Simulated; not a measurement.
Start from `ClC1(Cl)CO1` and change one atom or group to get `FC1(Cl)CO1`.

PBE0-D4/def2-TZVP geometries, multiplicity 1.

```
                                                                                  property  `ClC1(Cl)CO1`
                                            zero-point energy (PBE0-D4/def2-TZVP) / kJ/mol          102.6
                                                   HOMO–LUMO gap (ωB97M-V/def2-TZVPP) / eV          13.07
                                                       LUMO energy (B3LYP/def2-TZVPP) / eV          -0.47
                                                         HOMO energy (PBE/def2-TZVPP) / eV          -7.26
ideal-gas entropy at 298 K and 1 bar (rigid rotor, harmonic PBE0-D4/def2-TZVP) / J/(mol·K)            306
                                                         LUMO energy (PBE/def2-TZVPP) / eV          -1.31
```

(1) Give the same properties after the change, and the shifts. (Best estimate.)

Results:

(1) The program gave:
```csv
property,`FC1(Cl)CO1`,shift
zero-point energy (PBE0-D4/def2-TZVP) / kJ/mol,106.9,4.3
HOMO–LUMO gap (ωB97M-V/def2-TZVPP) / eV,13.93,0.86
LUMO energy (B3LYP/def2-TZVPP) / eV,0.21,0.68
HOMO energy (PBE/def2-TZVPP) / eV,-7.41,-0.15
"ideal-gas entropy at 298 K and 1 bar (rigid rotor, harmonic PBE0-D4/def2-TZVP) / J/(mol·K)",295,-11
LUMO energy (PBE/def2-TZVPP) / eV,-0.61,0.70
```

With PBE0 the HOMO falls by 0.19 eV and the LUMO rises by 0.71 eV, so the gap widens by about 0.90 eV. PBE moves the HOMO by -0.15 eV and ωB97M-V by -0.22 eV.

B3LYP here is the variant with VWN-RPA as its local correlation; programs differ in this.

Positive LUMOs are unbound, so they and the gaps depend on the basis.

Wall times of runs on species here (7 atoms): PBE0-D4/def2-TZVPP single point (2 runs), 3.1 to 3.8 s each; B97M-V/def2-TZVPP single point (2 runs), 11 to 12 s each; wB97M-V/def2-TZVPP single point (2 runs), 12 to 15 s each; PBE0-D4/def2-TZVP relaxation (2 runs), 35 to 40 s each; PBE0-D4/def2-TZVP vibrational analysis (2 runs), 2 to 2.3 min each. They ran on 2 threads of Arm Neoverse V1 or Arm Neoverse V2. The hosts were shared, so the times are rough. The program was a development build.
